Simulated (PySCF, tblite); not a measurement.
Isomers of C5H10N (doublet state), one GFN2-xTB conformer each. Single-point energies are computed at B3LYP/pcH-1 (PySCF, gas phase, no added dispersion term), electronic only. GFN2-xTB treats the open shell by occupation alone, and not every SCF solution was tested for stability.

Task: Rank them by B3LYP/pcH-1 energy, lowest first (kJ/mol).
A. `[CH2:1]=[CH:2][C@@H:3]([CH3:4])[N:5][CH3:6]` (doublet state) with C1–C2–C3–C4 132°, C2–C3–N5–C6 93°
B. `[CH3:1][CH:2][C@@H:3]1[CH2:4][CH2:5][NH:6]1` (doublet state) with C1–C2–C3–C4 -142°, C2–C3–C4–C5 -108°, C3–C4–C5–N6 -9°, C4–C5–N6–C3 10°, C2–C3–N6–C5 108°
C. `[H]/N=[C]/C(C)(C)C` [radical]
D. `[CH2:1]=[C:2][C@H:3]([CH3:4])[NH:5][CH3:6]` (doublet state) with C1–C2–C3–C4 112°, C2–C3–N5–C6 -71°
E. `[H]/[C:1]=[CH:2]\[CH2:3][CH2:4][CH2:5][NH2:6]` (doublet state) with C1–C2–C3–C4 -121°, C2–C3–C4–C5 -175°, C3–C4–C5–N6 62°, C4–C5–N6–H 64° and -177°
F. `[CH3:1][C:2]1[CH2:3][CH2:4][CH2:5][NH:6]1` (doublet state) with C1–C2–C3–C4 165°, C2–C3–C4–C5 -29°, C3–C4–C5–N6 33°, C4–C5–N6–C2 -25°

Result: F (0.0), C (31.3), A (91.5), B (119.0), D (141.0), E (144.9).

Neighbours under 21 kJ/mol apart (C=[C][C@H](C)NC and [H]/[C]=C\CCCN) can change places with a better method, another conformer or zero-point energy. GFN2-xTB itself gives, in the same order: 0.0, 102.7, 135.3, 112.6, 190.1, 230.8. Both levels put the same isomer lowest; measured from each level's own lowest isomer, the values differ by up to 85.9 kJ/mol ([H]/[C]=C\CCCN: 230.8 against 144.9).

Task: What happens when harmonic zero-point energies from GFN2-xTB frequencies are added?

Result: 
```csv
SMILES,ZPE (kJ/mol),electronic (kJ/mol),with ZPE (kJ/mol)
C[C]1CCCN1,368.2,0.0,0.0
[H]/N=[C]/C(C)(C)C,362.7,31.3,25.7
C=C[C@@H](C)[N]C,356.0,91.5,79.3
C[CH][C@@H]1CCN1,363.7,119.0,114.4
C=[C][C@H](C)NC,357.9,141.0,130.7
[H]/[C]=C\CCCN,361.4,144.9,138.1
```

The zero-point energies span 12.2 kJ/mol. The order is unchanged.

Wall time of the runs with 16 atoms in the input: PySCF (6 runs), 38 to 73 s each. They ran on one thread of various AMD EPYC, Arm Neoverse and Intel Xeon processors. The hosts were shared, so the times are rough.
